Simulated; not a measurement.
System: fcc Co (high-temperature phase). Method: LDA (PAW).

Numerical settings: plane-wave cutoff 500 eV, 36×36×36 k mesh, Fermi–Dirac smearing 0.1 eV, spin-polarised start, scalar-relativistic PAW data made under PBE.

Computed at the level's own relaxed cell.

**Question.** Predict the volume per atom and lattice parameter a.

**Answer.** 
volume per atom: 10.05 Å³/atom
lattice parameter a: 3.425 Å

The run finds no gap.

Note: the magnetic order was assumed, not searched for or taken from measurement; the volume lies 10 % below that of the published cell.

The computed numbers hold no vibrational or temperature effects.
